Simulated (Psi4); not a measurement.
# C2H4O+ (SMILES CC=[O+]) at UHCTH/120/cc-pVTZ (density fitting)

Aim: the vertical doublet–quartet gap of C2H4O+ at UHCTH/120/cc-pVTZ (density fitting), from 2 runs. 

The results are computed with Psi4 1.11.

1 further run of the same task is left out (set aside as unsound or not needed).

**1. The structure to begin with**

The species is C2H4O+ (7 atoms), meant as a doublet with charge +1. SMILES: `CC=[O+]`. The shape is that of a GFN2-xTB optimisation.

Bond lengths: C1–C2 1.476 Å, C2–O3 1.166 Å, C1–H4 1.100 Å, C1–H5 1.100 Å, C1–H6 1.091 Å, C2–H7 1.147 Å. Angles: C1–C2–O3 136.5°, C1–C2–H7 105.2°, O3–C2–H7 118.3°, C2–C1–H4 106.8°, C2–C1–H5 107.0°, C2–C1–H6 116.0°, H4–C1–H5 109.3°, H4–C1–H6 108.6°, H5–C1–H6 108.9°.

**2. The polarisability at UHCTH/120/cc-pVTZ (density fitting)**

The input, job.py:

```python
import psi4

psi4.set_memory(1600000000)
psi4.set_num_threads(1)
psi4.core.set_output_file('psi4.out', False)

m = psi4.geometry("""
1 2
C     -0.94497645     0.62682216    -0.40455257
C      1.24427127    -0.88429734     0.43227485
O      2.40082145    -2.58968068    -0.34823873
H     -2.55725298    -0.67708887    -0.54560173
H     -0.48998709     1.36390983    -2.29363619
H     -1.47540367     2.19994357     0.81672073
H      1.82252746    -0.03960866     2.34303363
units bohr
symmetry c1
""")

psi4.set_options({
    'basis': 'cc-pVTZ',
    'reference': 'uks',
    'scf_type': 'disk_df',
})

energy_value = psi4.properties('hcth120', properties=['dipole_polarizabilities'], molecule=m)
print('E =', round(energy_value, 9))
```

On the command line:

```bash
$ python job.py
```

psi4.out (excerpt; [...] marks lines left out):

```text
[...]
  Running in c1 symmetry.
[...]
  Nuclear repulsion =   70.437649049710160
[...]
  Multiplicity = 2
[...]
  Nalpha       = 12
  Nbeta        = 11
[...]
    Number of basis functions: 146
[...]
   @DF-UKS iter   1:  -153.28207546796560    1.13131e-01   4.59352e-03 DIIS/ADIIS
[...]
   @DF-UKS iter  10:  -153.49318439093662   -1.00687e-07   7.54800e-07 DIIS
[...]
   @S^2 Observed:                7.559577625E-01
[...]
    Orbital Energies [Eh]
    ---------------------
    Alpha Occupied:
       1A    -19.147425     2A    -10.315768     3A    -10.191797
       4A     -1.362803     5A     -0.995885     6A     -0.835706
       7A     -0.764293     8A     -0.726621     9A     -0.718998
      10A     -0.633747    11A     -0.630567    12A     -0.567611
    Alpha Virtual:
      13A     -0.368320    14A     -0.201720    15A     -0.169502
      16A     -0.133334    17A     -0.119122    18A     -0.098457
      19A     -0.057063    20A     -0.001786    21A      0.005899
      22A      0.044964    23A      0.053874    24A      0.092427
      25A      0.133445    26A      0.156709    27A      0.166008
[...]
  @DF-UKS Final Energy:  -153.49318439093662
   => Energetics <=
    Nuclear Repulsion Energy =             70.4376490497101599
    One-Electron Energy =                -340.2266823988339297
    Two-Electron Energy =                 136.8501519457375366
    DFT Exchange-Correlation Energy =     -20.5543029875503791
    Empirical Dispersion Energy =           0.0000000000000000
    VV10 Nonlocal Energy =                  0.0000000000000000
    Total Energy =                       -153.4931843909366194
[...]
 Multipole Moments:
 ------------------------------------------------------------------------------------
     Multipole            Electronic (a.u.)      Nuclear  (a.u.)        Total (a.u.)
 ------------------------------------------------------------------------------------
 L = 1.  Multiply by 2.5417464519 to convert [e a0] to [Debye]
 Dipole X            :          2.5254356           -3.1056905           -0.5802550
 Dipole Y            :         -2.4006597            3.2851467            0.8844870
 Dipole Z            :          0.0683824            0.3799025            0.4482849
 Magnitude           :                                                    1.1489006
[...]
```

Standard output:

```text
E = -153.493184391
```

It took 48 s on 1 thread of Intel Xeon 6975P-C (Granite Rapids), shared host; peak memory 0.85 GiB.

**3. The quartet, same level**

The input, input.in:

```
memory 1600 MB

molecule {
  1 4
  C
  C 1 1.47569
  O 2 1.16601 1 136.48251
  H 1 1.099812 2 106.82249 3 61.71752
  H 1 1.099741 4 109.30904 2 115.4916
  H 1 1.090615 5 108.92153 4 -118.54952
  H 2 1.147092 3 118.28212 1 179.81346
  symmetry c1
}

set {
  basis cc-pVTZ
  reference uks
  scf_type disk_df
}

e_tot = properties('hcth120', properties=['dipole_polarizabilities'])
```

On the command line:

```bash
$ psi4 -i input.in -o input.out -n 1
```

input.out (excerpt; [...] marks lines left out):

```text
[...]
  Running in c1 symmetry.
[...]
  Nuclear repulsion =   70.437636923749736
[...]
  Multiplicity = 4
[...]
  Nalpha       = 13
  Nbeta        = 10
[...]
    Number of basis functions: 146
[...]
   @DF-UKS iter   1:  -153.01649640991087    3.78709e-01   4.80998e-03 ADIIS/DIIS
[...]
   @DF-UKS iter  11:  -153.25451719393803   -5.00207e-08   8.03638e-07 DIIS
[...]
   @S^2 Observed:                3.757964836E+00
[...]
    Orbital Energies [Eh]
    ---------------------
    Alpha Occupied:
       1A    -19.162196     2A    -10.234312     3A    -10.221830
       4A     -1.390709     5A     -1.001250     6A     -0.839317
       7A     -0.773440     8A     -0.762552     9A     -0.738523
      10A     -0.676159    11A     -0.648760    12A     -0.569417
      13A     -0.390814
    Alpha Virtual:
      14A     -0.194173    15A     -0.176456    16A     -0.140685
      17A     -0.136212    18A     -0.098818    19A     -0.058864
      20A     -0.003099    21A     -0.000503    22A      0.044738
      23A      0.056412    24A      0.098544    25A      0.126885
[...]
  @DF-UKS Final Energy:  -153.25451719393803
   => Energetics <=
    Nuclear Repulsion Energy =             70.4376369237497357
    One-Electron Energy =                -340.0299117498346959
    Two-Electron Energy =                 136.9302475870190108
    DFT Exchange-Correlation Energy =     -20.5924899548720752
    Empirical Dispersion Energy =           0.0000000000000000
    VV10 Nonlocal Energy =                  0.0000000000000000
    Total Energy =                       -153.2545171939380282
[...]
 Multipole Moments:
 ------------------------------------------------------------------------------------
     Multipole            Electronic (a.u.)      Nuclear  (a.u.)        Total (a.u.)
 ------------------------------------------------------------------------------------
 L = 1.  Multiply by 2.5417464519 to convert [e a0] to [Debye]
 Dipole X            :         -0.0047383           -0.0133916           -0.0181299
 Dipole Y            :         -1.3574654            1.9329644            0.5754989
 Dipole Z            :          3.0823953           -4.1043029           -1.0219076
 Magnitude           :                                                    1.1729548
[...]
```

It took 52 s on 1 thread of Intel Xeon 6975P-C (Granite Rapids), shared host; peak memory 0.85 GiB.

**4. Summary of results**

Level: UHCTH/120/cc-pVTZ (density fitting).

| quantity | value |
| --- | --- |
| doublet: total energy | -153.49318 Eh |
| doublet: HOMO energy (highest over α and β) | -15.45 eV |
| doublet: LUMO energy (lowest over α and β) | -13.86 eV |
| doublet: ⟨S²⟩ | 0.756 |
| doublet: mean static polarisability | 25.2 bohr³ |
| quartet: total energy | -153.25452 Eh |
| quartet: HOMO energy (highest over α and β) | -10.63 eV |
| quartet: ⟨S²⟩ | 3.758 |
| quartet: mean static polarisability | 30.6 bohr³ |
| vertical energy of the quartet above the doublet | 6.494 eV |

What this shows: At this shape the quartet lies 6.49 eV (627 kJ/mol) above the doublet.
